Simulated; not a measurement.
# A barrier at the coupled-cluster level

Start structure (AlH$_{3}$S$_{2}$, singlet), relaxed at PBE0-D4/def2-TZVP:

Al1  (-0.772, 0.352, -0.023)
S2  (0.799, 1.334, 1.128)
S3  (-0.427, -1.503, -1.117)
H4  (0.867, -1.600, -0.765)
H5  (-2.203, 1.003, -0.065)
H6  (1.736, 0.415, 0.841)
(Å)

The step: AlH₃S₂ ([SH][AlH][SH]) → AlHS ([AlH][S]) + H₂S (still joined by a long Al–S bond); bonds formed: S2–H4; bonds broken: S3–H4; bonds weakened to dative contacts: Al1–S2. Program: an electronic-structure code. Basis: def2-TZVPP and def2-QZVPP. Cores are frozen in the correlated methods. Extrapolation: Hartree–Fock as exp(−7.88 √X), correlation as X^−2.97. Energies below are by CCSD(T) at an estimated basis limit (MP2 extrapolated from triple and quadruple zeta, plus CCSD(T) − MP2 in triple zeta).

Question: What are the electronic barrier and the energy of the step, from the start structure to the end structure? (To be estimated.)

Answer: By the calculation: Barrier 40.43 kcal/mol; step energy 38.50 kcal/mol (uphill); reverse barrier, their difference, 1.93 kcal/mol. Barrier and step energy count from the start structure, the reverse barrier from the end structure.

The saddle point: One imaginary mode of 167i cm⁻¹.
| pair | start (Å) | saddle (Å) | end (Å) |
| --- | --- | --- | --- |
| S2–H4 | 3.49 | 1.41 | 1.35 |
| Al1–S2 | 2.18 | 2.50 | 2.54 |
| S3–H4 | 1.34 | 2.28 | 3.12 |

Zero-point energy (harmonic, PBE0-D4): ZPE is 16.27 kcal/mol at the start and 15.55 kcal/mol at the saddle, so the barrier goes from 40.43 to 39.71 kcal/mol.

First-order rate constant out of the start structure at 298 K by transition-state theory, with harmonic vibrational free energies alone and no tunnelling: ΔA‡ = 40.11 kcal/mol, so k = (kB T/h) exp(−ΔA‡/kB T) ≈ 10^-17 s⁻¹ (an order of magnitude at best: rotation, the number of equivalent paths and anharmonicity are left out).

T1 diagnostic: at most 0.018.

Labels in which every atom is bracketed show which atoms are joined, not bond orders.

For scale, one of the runs: CCSD(T)/def2-TZVPP, 168 basis functions, launched by `dft run in.yaml --threads 2 --pin off --events-out ev --progress --plain --max-ram 4352MiB`. Time: 15 s of wall clock on 2 CPU threads of an Arm Neoverse V2; the host was shared. Peak host memory: 1.2 GiB.
